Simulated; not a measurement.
**CH₅SSi radical: two torsions**

A grid of calculations on CH5SSi, SMILES C[SiH]S, spin multiplicity 2, to see where the energy is lowest and how it rises around there.

Program: an electronic-structure code. Level of theory: UKS PBE-D4/def2-TZVP. These are calculated values, not measurements.

## 1. The starting structure

8 atoms, charge 0, spin multiplicity 2.

Atoms are counted from 1 here; the program's logs count them from 0.

Bond lengths: C1–Si2 1.900 Å, C1–H4 1.109 Å, C1–H5 1.110 Å, C1–H6 1.108 Å, Si2–S3 2.171 Å, Si2–H7 1.511 Å, S3–H8 1.363 Å. Angles: Si2–C1–H4 109.8°, Si2–C1–H5 109.9°, Si2–C1–H6 111.3°, H4–C1–H5 108.8°, H4–C1–H6 108.3°, H5–C1–H6 108.8°, C1–Si2–S3 113.0°, C1–Si2–H7 110.8°, S3–Si2–H7 102.8°, Si2–S3–H8 95.0°.

Coordinates:

```xyz
8
CH5SSi
C    -0.5911    0.8023   -0.4775
Si    1.0128   -0.1292   -0.0641
S     0.6750   -1.9193    1.1169
H    -0.3518    1.7380   -1.0227
H    -1.1292    1.0608    0.4584
H    -1.2588    0.1895   -1.1156
H     1.8984    0.7019    0.8356
H    -0.1631   -2.5012    0.2131
```

This geometry comes from a loose relaxation at PBE in a small basis, which is not shown.

## 2. Relaxing the molecule

The input, input.yaml:

```yaml
crystal:
  periodic: [false, false, false]
  atoms:
    - { symbol: C, position_ang: [-0.591082, 0.802337, -0.477474] }
    - { symbol: Si, position_ang: [1.012769, -0.129202, -0.064104] }
    - { symbol: S, position_ang: [0.675039, -1.919252, 1.116891] }
    - { symbol: H, position_ang: [-0.351824, 1.737976, -1.022686] }
    - { symbol: H, position_ang: [-1.129163, 1.060806, 0.458447] }
    - { symbol: H, position_ang: [-1.258754, 0.189545, -1.11563] }
    - { symbol: H, position_ang: [1.898368, 0.701886, 0.835621] }
    - { symbol: H, position_ang: [-0.163052, -2.501195, 0.213134] }
magnetization:
  spin_polarized: true
  initial_magnetization: 1
basis:
  gaussian: { orbitals: def2-TZVP }
hamiltonian:
  xc: pbe
  dispersion: d4
output:
  forces: true
relax:
  f_tol: 0.003
  max_steps: 120
```

Run with:

```
$ dft run input.yaml --threads 1 --pin off --max-ram 2560MiB --backend cpu --events-out ev --progress --plain --runs-dir out
```

Standard output:

```text
Warning: RAYON_NUM_THREADS=1 ignored (pool sized by the plan → 1); use --threads N
The last accepted step is kept in <dir> (removed where the run ends without a failure and the disk answers)
Engine: dft, aarch64-unknown-linux-gnu
Functional definition: PBE
  parameter kappa = 0.804
  parameter beta = 0.06672455060314922
  exchange = pbe_x(kappa = kappa, mu = beta*pi^2/3)
  correlation = pbe_c(beta = beta)
913 factors; their error is unknown
mean field evaluation 1: about -19813.0388 eV, gradient 4.3e1 eV
mean field evaluation 2: about -19795.7841 eV, gradient 6.3e1 eV
mean field evaluation 4: about -19821.7098 eV, gradient 6.5e0 eV
mean field evaluation 8: about -19821.9419 eV, gradient 1.4e-1 eV
mean field evaluation 16: about -19821.9225 eV, gradient 2.5e-4 eV
mean field -19821.92247925 eV, -728.4422153306 hartree, gradient 2.1e-5 eV, S^2 0.752257; 0 other end points of the search recorded, 0 dependent functions left out
the calculation of the forces begins
reference -19821.92251746 eV, -728.4422167349 hartree; 21, 20 occupied and 114, 115 virtual orbitals, 913 factors
relax step   1: F+E_penalty+E_count = -19822.08587460 eV  Δ(F+E_penalty+E_count) = +0.000e0 eV  max|allowed force component| = 2.547e-1 eV/Å  Δτ_max = 0.0000 Å  (31 SCF iters, accepted)
these checks for a lower state are left out or cut short: starts, cluster_reference, orbital_swaps, neighbouring_geometries, increment
913 factors; their error is unknown
mean field -19821.92910360 eV, -728.4424587711 hartree, gradient 1.2e-5 eV, S^2 0.752249; 0 other end points of the search recorded, 0 dependent functions left out
the calculation of the forces begins
reference -19821.92914167 eV, -728.4424601702 hartree; 21, 20 occupied and 114, 115 virtual orbitals, 913 factors
relax step   2: F+E_penalty+E_count = -19822.09316155 eV  Δ(F+E_penalty+E_count) = -7.287e-3 eV  max|allowed force component| = 1.217e-1 eV/Å  Δτ_max = 0.0341 Å  (33 SCF iters, accepted)
these checks for a lower state are left out or cut short: starts, cluster_reference, orbital_swaps, neighbouring_geometries, increment
913 factors; their error is unknown
mean field evaluation 32: about -19821.9297 eV, gradient 1.1e-5 eV
mean field -19821.92968016 eV, -728.4424799592 hartree, gradient 1.1e-5 eV, S^2 0.752245; 0 other end points of the search recorded, 0 dependent functions left out
the calculation of the forces begins
reference -19821.92971823 eV, -728.4424813586 hartree; 21, 20 occupied and 114, 115 virtual orbitals, 913 factors
relax step   3: F+E_penalty+E_count = -19822.09392942 eV  Δ(F+E_penalty+E_count) = -7.679e-4 eV  max|allowed force component| = 4.040e-2 eV/Å  Δτ_max = 0.0153 Å  (34 SCF iters, accepted)
these checks for a lower state are left out or cut short: starts, cluster_reference, orbital_swaps, neighbouring_geometries, increment
913 factors; their error is unknown
mean field -19821.93009347 eV, -728.4424951483 hartree, gradient 1.8e-5 eV, S^2 0.752244; 0 other end points of the search recorded, 0 dependent functions left out
the calculation of the forces begins
reference -19821.93013153 eV, -728.4424965471 hartree; 21, 20 occupied and 114, 115 virtual orbitals, 913 factors
relax step   4: F+E_penalty+E_count = -19822.09432294 eV  Δ(F+E_penalty+E_count) = -3.935e-4 eV  max|allowed force component| = 1.216e-2 eV/Å  Δτ_max = 0.0102 Å  (26 SCF iters, accepted)
these checks for a lower state are left out or cut short: starts, cluster_reference, orbital_swaps, neighbouring_geometries, increment
913 factors; their error is unknown
mean field -19821.93010586 eV, -728.4424956037 hartree, gradient 1.1e-5 eV, S^2 0.752241; 0 other end points of the search recorded, 0 dependent functions left out
the calculation of the forces begins
reference -19821.93014395 eV, -728.4424970033 hartree; 21, 20 occupied and 114, 115 virtual orbitals, 913 factors
relax step   5: F+E_penalty+E_count = -19822.09433956 eV  Δ(F+E_penalty+E_count) = -1.662e-5 eV  max|allowed force component| = 8.418e-3 eV/Å  Δτ_max = 0.0111 Å  (33 SCF iters, accepted)
these checks for a lower state are left out or cut short: starts, cluster_reference, orbital_swaps, neighbouring_geometries, increment
913 factors; their error is unknown
mean field -19821.93009854 eV, -728.4424953346 hartree, gradient 1.0e-5 eV, S^2 0.752243; 0 other end points of the search recorded, 0 dependent functions left out
the calculation of the forces begins
reference -19821.93013662 eV, -728.4424967338 hartree; 21, 20 occupied and 114, 115 virtual orbitals, 913 factors
relax step   6: F+E_penalty+E_count = -19822.09434940 eV  Δ(F+E_penalty+E_count) = -9.837e-6 eV  max|allowed force component| = 5.621e-3 eV/Å  Δτ_max = 0.0024 Å  (25 SCF iters, accepted)
these checks for a lower state are left out or cut short: starts, cluster_reference, orbital_swaps, neighbouring_geometries, increment
913 factors; their error is unknown
mean field -19821.93011209 eV, -728.4424958325 hartree, gradient 8.8e-6 eV, S^2 0.752242; 0 other end points of the search recorded, 0 dependent functions left out
the calculation of the forces begins
reference -19821.93015016 eV, -728.4424972316 hartree; 21, 20 occupied and 114, 115 virtual orbitals, 913 factors
relax step   7: F+E_penalty+E_count = -19822.09435411 eV  Δ(F+E_penalty+E_count) = -4.712e-6 eV  max|allowed force component| = 3.034e-3 eV/Å  Δτ_max = 0.0022 Å  (25 SCF iters, accepted)
these checks for a lower state are left out or cut short: starts, cluster_reference, orbital_swaps, neighbouring_geometries, increment
913 factors; their error is unknown
mean field evaluation 64: about -19821.9301 eV, gradient 1.9e-5 eV
mean field -19821.93010805 eV, -728.4424956840 hartree, gradient 1.9e-5 eV, S^2 0.752242; 0 other end points of the search recorded, 0 dependent functions left out
the calculation of the forces begins
reference -19821.93014612 eV, -728.4424970831 hartree; 21, 20 occupied and 114, 115 virtual orbitals, 913 factors
relax step   8: F+E_penalty+E_count = -19822.09435546 eV  Δ(F+E_penalty+E_count) = -1.347e-6 eV  max|allowed force component| = 8.986e-4 eV/Å  Δτ_max = 0.0010 Å  (24 SCF iters, accepted)
913 factors; their error is unknown
mean field -19821.93010805 eV, -728.4424956840 hartree, gradient 1.9e-5 eV, S^2 0.752242; 1 other end points of the search recorded, 0 dependent functions left out
the calculation of the forces begins
reference -19821.93014612 eV, -728.4424970831 hartree; 21, 20 occupied and 114, 115 virtual orbitals, 913 factors
Total energy: -19822.09439353 eV, -728.4485330640 hartree
Atom 0 at    -0.586441     0.793045    -0.473228 Å, force    -0.000299     0.000082    -0.000785 eV/Å
Atom 1 at     1.013957    -0.124992    -0.062582 Å, force     0.000899    -0.000000     0.000407 eV/Å
Atom 2 at     0.677627    -1.908188     1.100908 Å, force    -0.000049     0.000271    -0.000108 eV/Å
Atom 3 at    -0.355935     1.719810    -1.018779 Å, force    -0.000212    -0.000016     0.000084 eV/Å
Atom 4 at    -1.124285     1.049808     0.452123 Å, force     0.000045     0.000138     0.000222 eV/Å
Atom 5 at    -1.244894     0.178409    -1.102243 Å, force    -0.000436    -0.000087     0.000043 eV/Å
Atom 6 at     1.891735     0.697517     0.838142 Å, force     0.000237    -0.000094     0.000225 eV/Å
Atom 7 at    -0.179464    -2.462507     0.209856 Å, force    -0.000185    -0.000294    -0.000089 eV/Å
Dipole moment:    -0.258745     0.133205    -0.197895 e Å
```

Run time: 46 s. Hardware: 1 thread of Arm Neoverse V2, shared host; peak memory 0.17 GiB.

The steps of the relaxation:

```tsv
step	energy from step 1 (eV)	largest force component (eV/Å)
1	0.0000	0.2547
2	-0.0073	0.1217
3	-0.0081	0.0404
4	-0.0084	0.0122
5	-0.0085	0.0084
6	-0.0085	0.0056
7	-0.0085	0.0030
8	-0.0085	0.0009
```

Distances of close pairs at the start and the end, largest changes first:

```tsv
bond	before (Å)	after (Å)	change (Å)
Si2–S3	2.171	2.156	-0.015
C1–Si2	1.900	1.890	-0.010
C1–H6	1.108	1.099	-0.010
C1–H5	1.110	1.101	-0.009
C1–H4	1.109	1.100	-0.009
Si2–H7	1.511	1.503	-0.009
S3–H8	1.363	1.355	-0.008
```

## 3. The grid

The axes are (1) dihedral C1–Si2–S3–H8: 10 values from −180 to 144 °, periodic; (2) dihedral H4–C1–Si2–S3: 9 values from 87.0 to 267.0 °.

Nothing else is relaxed (all other coordinates rigid). Energies count from the relaxed molecule at the same level. Points are written as (first, second).

Below, 3 of the grid's runs; all are launched alike.

(Part 1 of 2 ends here.)
